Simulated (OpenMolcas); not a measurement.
**One shape, several levels: LiH (SMILES [LiH])**

Wanted: a comparison of 6 runs (UHF/def2-SVP, B3LYP/def2-SVP, M06-2X/def2-SVP, PBE/def2-SVP, r2SCAN/def2-SVP, CCSD(T)/def2-SVP) of LiH. 

The results are computed with OpenMolcas 26.06.

## (1) The molecule

LiH: 2 atoms, total charge 0, spin state singlet. As SMILES, `[LiH]`. The Li1–H2 distance was set to 3.191 Å, away from the relaxed value.

## (2) A single-point energy at UHF/def2-SVP (run 1)

Contents of run.inp:

```
>>> EXPORT MOLCAS_PRINT=2

&GATEWAY
 BasLib
 $CurrDir
 Coord
 2
 angstrom
 Li       0.000000       0.000000      -1.595700
 H        0.000000       0.000000       1.595700
 Basis
 def2-SVP
 Group
 NoSym

&SEWARD

&SCF
 UHF
 Thresholds
 1e-10 1e-07 1e-07 1e-05
 Scramble
 0.25
 PrOrbitals
 1 1
```

The basis set def2-SVP is read from a file made from the Basis Set Exchange's data (not shown).

Started as:

```console
$ export MOLCAS_MEM=1860
$ pymolcas run.inp > run.log
```

Standard output:

```text
--- Start Module: gateway ---
[...]
--- Stop Module: gateway /rc=_RC_ALL_IS_WELL_ ---
--- Start Module: seward ---
[...]
      Basis functions           14
--- Stop Module: seward /rc=_RC_ALL_IS_WELL_ ---
--- Start Module: scf ---
[...]
       Convergence after  21 Iterations
[...]
::    Total SCF energy                                 -7.9281270030
[...]
      Total spin, S                                     0.5656354349
[...]
      Total electronic charge=    4.000000
      Total            charge=   -0.000000
[...]
      Dipole Moment (debye):
      Origin of the operator (angstrom)=    0.0000    0.0000   -1.1948
                   X= -4.7806E-15               Y= -5.1893E-15               Z= -1.3608E+00           Total=  1.3608E+00
      Quadrupole Moment (debye*angstrom):
[...]
--- Stop Module: scf /rc=_RC_ALL_IS_WELL_ ---
[...]
```

It took 1.9 s on 1 thread of Arm Neoverse V1, shared host; peak memory 0.37 GiB.

## (3) A single-point energy at B3LYP/def2-SVP (run 2)

Contents of run.input:

```
* HLi Kohn-Sham DFT

&GATEWAY
 BasLib = $CurrDir
 Coord
 2
 angstrom
 Li       0.000000       0.000000      -1.595700
 H        0.000000       0.000000       1.595700
 Basis = def2-SVP
 Group = NoSym

&SEWARD
 GridInput
 Grid=UltraFine
 End of Grid

&SCF
 KSDFT = B3LYP
 Thresholds = 1e-10 1e-07 1e-07 1e-05
 PrOrbitals = 1 1
```

The basis set def2-SVP is read from a file made from the Basis Set Exchange's data (not shown).

Started as:

```console
$ export MOLCAS_MEM=1860
$ pymolcas run.input > run.log
```

Standard output:

```text
--- Start Module: gateway ---
[...]
--- Stop Module: gateway /rc=_RC_ALL_IS_WELL_ ---
--- Start Module: seward ---
[...]
      Basis functions           14
--- Stop Module: seward /rc=_RC_ALL_IS_WELL_ ---
--- Start Module: scf ---
[...]
       Convergence after  12 Iterations
[...]
::    Total KS-DFT energy                              -8.0045550795
[...]
      Total spin, S                                     0.0000000000
[...]
      Total electronic charge=    4.000000
      Total            charge=   -0.000000
[...]
      Dipole Moment (debye):
      Origin of the operator (angstrom)=    0.0000    0.0000   -1.1948
                   X=  2.8247E-16               Y= -4.4847E-17               Z= -7.5801E+00           Total=  7.5801E+00
      Quadrupole Moment (debye*angstrom):
[...]
--- Stop Module: scf /rc=_RC_ALL_IS_WELL_ ---
[...]
```

Run time: 3.3 s. Hardware: 1 thread of Arm Neoverse V1, shared host; peak memory 0.37 GiB.

Runs 3 to 4 aren't shown in full; the table further down has their settings and results.

## (4) A single-point energy at r2SCAN/def2-SVP (run 5)

Contents of run.input:

```
* HLi Kohn-Sham DFT
&GATEWAY
BASLIB
$CurrDir
COORD
2
angstrom
Li       0.000000       0.000000      -1.595700
H        0.000000       0.000000       1.595700
BASIS
def2-SVP
GROUP
NoSym
&SEWARD
GRIDINPUT
Grid=UltraFine
End of Grid
&SCF
KSDFT
2
1.0 MGGA_X_R2SCAN
1.0 MGGA_C_R2SCAN
THRESHOLDS
1e-10 1e-07 1e-07 1e-05
PRORBITALS
1 1
```

The basis set def2-SVP is read from a file made from the Basis Set Exchange's data (not shown).

Started as:

```console
$ export MOLCAS_MEM=1860
$ pymolcas run.input > run.log
```

Standard output:

```text
--- Start Module: gateway ---
[...]
--- Stop Module: gateway /rc=_RC_ALL_IS_WELL_ ---
--- Start Module: seward ---
[...]
      Basis functions           14
--- Stop Module: seward /rc=_RC_ALL_IS_WELL_ ---
--- Start Module: scf ---
[...]
       Convergence after  13 Iterations
[...]
::    Total KS-DFT energy                              -7.9875375914
[...]
      Total spin, S                                     0.0000000000
[...]
      Total electronic charge=    4.000000
      Total            charge=   -0.000000
[...]
      Dipole Moment (debye):
      Origin of the operator (angstrom)=    0.0000    0.0000   -1.1948
                   X= -7.1536E-18               Y=  1.7841E-17               Z= -7.8442E+00           Total=  7.8442E+00
      Quadrupole Moment (debye*angstrom):
[...]
--- Stop Module: scf /rc=_RC_ALL_IS_WELL_ ---
[...]
```

Wall time 3.6 s (1 thread of Arm Neoverse V1, shared host); peak memory 0.37 GiB.

## (5) A single-point energy at CCSD(T)/def2-SVP (run 6)

Contents of run.inp:

```
* HLi CCSD(T)

&GATEWAY
  BasLib=$CurrDir
  Coord
  2
  angstrom
  Li       0.000000       0.000000      -1.595700
  H        0.000000       0.000000       1.595700
  Basis=def2-SVP
  Group=NoSym

&SEWARD

&SCF
  Thresholds=1e-10 1e-07 1e-07 1e-05
  PrOrbitals=1 1

&RASSCF
  FileOrb=$Project.ScfOrb
  Spin=1
  Nactel=0 0 0
  Inactive=2
  Ras2=0
  OutOrbitals=Canonical
  OrbListing=Nothing

&MOTRA
  JobIph
  Frozen=0

&CCSDT
  CCT
  Triples=2
  Iterations=80
  Accuracy=1e-08
  Extrapolation=5 4
```

The basis set def2-SVP is read from a file made from the Basis Set Exchange's data (not shown).

Started as:

```console
$ export MOLCAS_MEM=1860
$ pymolcas run.inp > run.log
```

Standard output:

```text
--- Start Module: gateway ---
[...]
--- Stop Module: gateway /rc=_RC_ALL_IS_WELL_ ---
[...]
      Basis functions           14
[...]
       Convergence after  10 Iterations
[...]
::    Total SCF energy                                 -7.8956199637
[...]
      Total spin, S                                     0.0000000000
[...]
      Number of active orbitals                  0
[...]
      Spin quantum number                      0.0
[...]
      Active orbitals                            0
[...]
      Number of CSFs                             1
[...]
      Number of root(s) required                 1
[...]
      Convergence after  4 iterations
[...]
      Natural orbitals and occupation numbers for root  1
      ************************************************************************************************************************
      *                                                    Final results                                                     *
      ************************************************************************************************************************
[...]
::    RASSCF root number  1 Total energy:     -7.89561996
[...]
      Total electronic charge=    4.000000
      Total            charge=   -0.000000
[...]
      Dipole Moment (debye):
      Origin of the operator (angstrom)=    0.0000    0.0000   -1.1948
                   X= -7.7555E-16               Y=  2.9038E-16               Z= -9.7238E+00           Total=  9.7238E+00
      Quadrupole Moment (debye*angstrom):
[...]
--- Start Module: motra ---
[...]
      *** WARNING: Default frozen orbitals is overwritten by user input.
      *** Default values:   1
[...]
--- Stop Module: motra /rc=_RC_ALL_IS_WELL_ ---
--- Start Module: ccsdt ---
[...]
      Convergence after                    21  Iterations
      Total energy (diff) :      -7.94392651       0.00000001
[...]
 METHOD                       : CCSD+T(CCSD)+<T3(1)WT1> = CCSD(T)
[...]
       CCSD     =        -7.9439265142429
[...]
--- Stop Module: ccsdt /rc=_RC_ALL_IS_WELL_ ---
[...]
```

It took 2.2 s on 1 thread of Arm Neoverse V1, shared host; peak memory 0.37 GiB.

## (6) The series

```
run             level  scramble  integration grid  energy (Eh)  dipole moment (D) of the reference  HOMO energy (eV)  LUMO energy (eV)  wall time
  1      UHF/def2-SVP      0.25                 –    -7.928127                                1.36             -5.32              0.45      1.9 s
  2    B3LYP/def2-SVP         –         UltraFine    -8.004555                                7.58             -4.35             -2.51      3.3 s
  3   M06-2X/def2-SVP         –         UltraFine    -7.982379                                8.28             -5.00             -1.80      3.3 s
  4      PBE/def2-SVP         –         UltraFine    -7.969478                                6.87             -3.81             -2.83      3.3 s
  5   r2SCAN/def2-SVP         –         UltraFine    -7.987538                                7.84             -3.73             -2.46      3.6 s
  6  CCSD(T)/def2-SVP         –                 –    -7.944114                                9.72             -6.01             -0.60      2.2 s
```

## (7) Results

| quantity | value |
| --- | --- |
| run 6: total energy | -7.94411 Eh |
| run 6: dipole moment (mean-field density) | 9.72 D |
| run 6: HOMO energy (Hartree–Fock orbitals) | -6.01 eV |
| run 6: LUMO energy (Hartree–Fock orbitals) | -0.60 eV |
| run 6: HOMO–LUMO gap (Hartree–Fock orbitals) | 5.41 eV |
| run 6: correlation energy | -48.5 mEh |
| run 6: (T) correction | -0.19 mEh |

In words: Over runs 1, 2, 3, 4, 5 the dipole moment (its size) runs from 1.36 D (UHF/def2-SVP) to 8.28 D (M06-2X/def2-SVP). So wide a spread suggests that the runs ended on unlike SCF solutions, not only an effect of the method. Over runs 1, 2, 3, 4, 5 the HOMO–LUMO gap runs from 0.98 eV (PBE/def2-SVP) to 5.78 eV (UHF/def2-SVP). Totals of different functionals can't be ranked against each other. Spin contamination of the reference: run 1 ⟨S²⟩ = 0.89. Where it is this large, the reference is a mixture of spin states, and values that rest on it are in doubt. All runs together took 18 s, the longest 3.6 s.
